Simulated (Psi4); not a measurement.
# C3H5 (SMILES [CH2]C=C) at UHF/def2-SVP (density fitting with def2-universal-jkfit, sweep point 3)

What is the vertical electron affinity of C3H5 at UHF/def2-SVP (density fitting with def2-universal-jkfit, sweep point 3)? The job is set up through a Python script.

The calculation is run with Psi4 1.11.

2 further runs of the same task are left out: 2 set aside as unsound or not needed.

## (1) The molecule

C3H5 has 8 atoms, charge 0, and is taken as a doublet. SMILES: `[CH2]C=C`. The coordinates come from a PBE0-D4/def2-TZVP relaxation.

Bond lengths: C1–C2 1.378 Å, C2–C3 1.378 Å, C1–H4 1.084 Å, C1–H5 1.082 Å, C2–H6 1.088 Å, C3–H7 1.084 Å, C3–H8 1.082 Å. Angles: C1–C2–C3 124.8°, C1–C2–H6 117.6°, C3–C2–H6 117.6°, C2–C1–H4 120.9°, C2–C1–H5 121.5°, C2–C3–H7 120.9°, C2–C3–H8 121.5°, H4–C1–H5 117.6°, H7–C3–H8 117.6°.

## (2) The energy at UHF/def2-SVP (density fitting with def2-universal-jkfit, sweep point 3)

Contents of c3h5.py:

```python
import psi4

psi4.set_memory(1600000000)
psi4.set_num_threads(1)
psi4.core.set_output_file('c3h5.out', False)

m = psi4.geometry("""
0 2
C     -0.457100     0.959200    -0.623300
C      0.342900     0.233000     0.231900
C      0.220600    -1.119900     0.463300
H     -1.255800     0.480900    -1.179400
H     -0.314100     2.022300    -0.765500
H      1.128300     0.766400     0.762900
H     -0.544000    -1.703500    -0.037600
H      0.879200    -1.638400     1.147600
units angstrom
symmetry c1
""")

psi4.set_options({
    'basis': 'def2-SVP',
    'reference': 'uhf',
    'puream': True,
    'scf_type': 'df',
    'df_basis_scf': 'def2-universal-jkfit',
    'maxiter': 150,
})

E = psi4.energy("scf", molecule=m)
print(f'total energy {E:.8f} hartree = {E * 27.211386:.5f} eV')
for k, v in sorted(psi4.core.scalar_variables().items()):
    print(f'{k:45s} {v:18.10f}')
```

Command:

```bash
python c3h5.py
```

c3h5.out:

```text
[...]
  Running in c1 symmetry.
[...]
  Nuclear repulsion =   65.147597173527217
[...]
  Multiplicity = 2
[...]
  Nalpha       = 12
  Nbeta        = 11
[...]
    Number of basis functions: 67
[...]
   @DF-UHF iter   1:  -116.29860693652401   -7.20689e-01   4.65739e-03 ADIIS/DIIS
[...]
   @DF-UHF iter  10:  -116.38571227331211   -1.85560e-08   4.58821e-07 DIIS
[...]
   @S^2 Observed:                9.538674211E-01
[...]
    Orbital Energies [Eh]
    ---------------------
    Alpha Occupied:
       1A    -11.237221     2A    -11.237188     3A    -11.223320
       4A     -1.065706     5A     -0.933381     6A     -0.750806
       7A     -0.654078     8A     -0.604055     9A     -0.543041
      10A     -0.508384    11A     -0.463289    12A     -0.336786
    Alpha Virtual:
      13A      0.199374    14A      0.212164    15A      0.217223
      16A      0.234012    17A      0.282842    18A      0.285387
      19A      0.443177    20A      0.517311    21A      0.566680
      22A      0.587902    23A      0.608213    24A      0.654922
      25A      0.665117    26A      0.728017    27A      0.759222
[...]
  @DF-UHF Final Energy:  -116.38571227331211
   => Energetics <=
    Nuclear Repulsion Energy =             65.1475971735272168
    One-Electron Energy =                -284.4931809431714100
    Two-Electron Energy =                 102.9598714963320703
    Total Energy =                       -116.3857122733121088
  UHF NO Occupations:
  HONO-2 :   10  A 1.9977684
  HONO-1 :   11  A 1.9006063
[...]
 Multipole Moments:
 ------------------------------------------------------------------------------------
     Multipole            Electronic (a.u.)      Nuclear  (a.u.)        Total (a.u.)
 ------------------------------------------------------------------------------------
 L = 1.  Multiply by 2.5417464519 to convert [e a0] to [Debye]
 Dipole X            :          0.2424348           -0.2333307            0.0091041
 Dipole Y            :          0.1647448           -0.1585508            0.0061939
 Dipole Z            :          0.1639325           -0.1577559            0.0061766
 Magnitude           :                                                    0.0126254
[...]
```

The script printed:

```text
total energy -116.38571227 hartree = -3167.01654 eV
CURRENT ENERGY                                   -116.3857122733
CURRENT REFERENCE ENERGY                         -116.3857122733
DD SOLVATION ENERGY                                 0.0000000000
HF KINETIC ENERGY                                 115.8364263741
HF POTENTIAL ENERGY                              -232.2221386474
HF TOTAL ENERGY                                  -116.3857122733
HF VIRIAL RATIO                                     2.0047419099
NUCLEAR REPULSION ENERGY                           65.1475971735
ONE-ELECTRON ENERGY                              -284.4931809432
PCM POLARIZATION ENERGY                             0.0000000000
PE ENERGY                                           0.0000000000
SCF ITERATION ENERGY                             -116.3857122733
SCF ITERATIONS                                     10.0000000000
SCF TOTAL ENERGY                                 -116.3857122733
TWO-ELECTRON ENERGY                               102.9598714963
```

Run time: 1.6 s. Hardware: 1 thread of AMD EPYC 9R45 (Zen 5), shared host; peak memory 0.19 GiB.

## (3) The singlet anion at the same level

Contents of c3h5.py:

```python
import psi4

psi4.set_memory('1600 MB')
psi4.set_num_threads(1)
psi4.core.set_output_file('psi4.out', False)

mol = psi4.geometry("""
-1 1
C     -0.457100     0.959200    -0.623300
C      0.342900     0.233000     0.231900
C      0.220600    -1.119900     0.463300
H     -1.255800     0.480900    -1.179400
H     -0.314100     2.022300    -0.765500
H      1.128300     0.766400     0.762900
H     -0.544000    -1.703500    -0.037600
H      0.879200    -1.638400     1.147600
units angstrom
symmetry c1
""")

psi4.set_options({
    'basis': 'def2-SVP',
    'puream': True,
    'scf_type': 'df',
    'df_basis_scf': 'def2-universal-jkfit',
})

energy_value, wavefunction = psi4.energy('scf', return_wfn=True)
print(f'scf energy: {energy_value:.10f} Eh')
```

Command:

```bash
python c3h5.py
```

psi4.out:

```text
[...]
  Running in c1 symmetry.
[...]
  Nuclear repulsion =   65.147597173527217
[...]
  Multiplicity = 1
[...]
  Nalpha       = 12
  Nbeta        = 12
[...]
    Number of basis functions: 67
[...]
   @DF-RHF iter   1:  -116.15024664778932   -5.72329e-01   7.68543e-03 DIIS/ADIIS
[...]
   @DF-RHF iter   8:  -116.32090034855707   -4.41104e-08   4.07289e-07 DIIS
[...]
    Orbital Energies [Eh]
    ---------------------
    Doubly Occupied:
       1A    -11.009909     2A    -10.941562     3A    -10.941531
       4A     -0.799166     5A     -0.639541     6A     -0.501511
       7A     -0.393577     8A     -0.338417     9A     -0.277046
      10A     -0.262652    11A     -0.184081    12A      0.006574
[...]
  @DF-RHF Final Energy:  -116.32090034855707
   => Energetics <=
    Nuclear Repulsion Energy =             65.1475971735272168
    One-Electron Energy =                -290.3721474241557416
    Two-Electron Energy =                 108.9036499020714359
    Total Energy =                       -116.3209003485570747
[...]
 Multipole Moments:
 ------------------------------------------------------------------------------------
     Multipole            Electronic (a.u.)      Nuclear  (a.u.)        Total (a.u.)
 ------------------------------------------------------------------------------------
 L = 1.  Multiply by 2.5417464519 to convert [e a0] to [Debye]
 Dipole X            :          0.5274920           -0.2333307            0.2941612
 Dipole Y            :          0.3585680           -0.1585508            0.2000171
 Dipole Z            :          0.3567664           -0.1577559            0.1990105
 Magnitude           :                                                    0.4076062
[...]
```

Standard output:

```text
scf energy: -116.3209003486 Eh
```

Run time: 1.6 s. Hardware: 1 thread of AMD EPYC 9R45 (Zen 5), shared host; peak memory 0.19 GiB.

## (4) Results

Level: UHF/def2-SVP (density fitting with def2-universal-jkfit, sweep point 3).

| quantity | value |
| --- | --- |
| doublet C3H5: total energy | -116.38571 Eh |
| doublet C3H5: dipole moment | 0.03 D |
| doublet C3H5: HOMO energy (highest over α and β) | -9.16 eV |
| doublet C3H5: LUMO energy (lowest over α and β) | 3.10 eV |
| doublet C3H5: ⟨S²⟩ | 0.954 |
| singlet anion: total energy | -116.32090 Eh |
| singlet anion: HOMO energy | 0.18 eV |
| singlet anion: LUMO energy | 10.70 eV |
| singlet anion: HOMO–LUMO gap (to an unbound level, set by the basis) | 10.52 eV |
| vertical electron affinity (to the singlet anion) | -1.764 eV |

The anion lies 1.76 eV (41 kcal/mol) above the neutral: the electron isn't bound at this level, and such a value depends on the basis. Without diffuse functions anions come out too high. Hartree–Fock misses the correlation that binds many anions. ⟨S²⟩ (doublet C3H5) is 0.95 where a pure doublet has 0.75: the reference is spin-contaminated. The HOMO (singlet anion) lies at positive energy, 0.18 eV: the electron is unbound at this level or held by a compact basis; values depend on the basis.
